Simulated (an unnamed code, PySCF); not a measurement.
Species: 1,1,1,2,2,2-hexafluoroethane, C2F6 (charge 0, singlet). 
Structure (B3LYP-D3(BJ)/def2-TZVP (unnamed code) minimum search):
```
C
F 1 1.3334
F 1 1.3334 2 109.09
F 1 1.3334 2 109.09 3 119.07
C 1 1.5541 2 109.85 4 120.47
F 5 1.3334 1 109.85 2 -180.00
F 5 1.3334 6 109.09 1 -120.47
F 5 1.3334 6 109.09 7 -119.07
```

PBE beside other levels, property by property. Cores are frozen in the correlated levels unless marked. Open shells are spin-unrestricted. No spin-orbit coupling. No relativistic terms. CBS(X,Y): correlation extrapolated as X^-3; Hartree-Fock from the larger set. The bracket is a focal-point correction in the basis named. Rows marked 298 K are enthalpies with B3LYP-D3(BJ) harmonic zero-point and thermal terms. Enthalpies of formation rest on the atoms' values in the G2/97 table (older ones for B and Si), with no core term in the frozen-core levels. Frequencies are from the unnamed code or PySCF. The coupled-cluster column (unnamed code) is a level with limits of its own: (a) RI-MP2/CBS(aug-cc-pVTZ,aug-cc-pVQZ)+[CCSD(T)-MP2]/aug-cc-pVTZ; (b) CCSD(T)/CBS(cc-pVTZ,cc-pVQZ).

| property | PBE/def2-TZVPD (unnamed code) | SVWN5/def2-TZVPD (unnamed code) | CAM-B3LYP/def2-TZVPD (unnamed code) | B2PLYP/def2-TZVPD (unnamed code) | coupled cluster | measured |
|---|---|---|---|---|---|---|
| C-C bond dissociation enthalpy, 298 K, to F[C](F)F + F[C](F)F (kcal/mol) | 87.4 | 106.6 | 90.0 | 90.3 | 98.5 (a) | - |
| enthalpy of formation at 298 K by atomisation (kcal/mol) | -365.7 | -523.1 | -324.9 | -311.4 | -323.0 (b) | -322.8 |

Measured values: Active Thermochemical Tables 1.112 (ions: stationary electron), as tabulated in the package chemicals; they hold spin-orbit effects, and any other conformers, which all levels lack, and core correlation, which the frozen-core levels lack.

As the rows show:
- C-C bond dissociation enthalpy, 298 K, to F[C](F)F + F[C](F)F: PBE lies 11.1 kcal/mol below coupled cluster.
- enthalpy of formation at 298 K by atomisation: PBE lies 42.9 kcal/mol below the measured value.
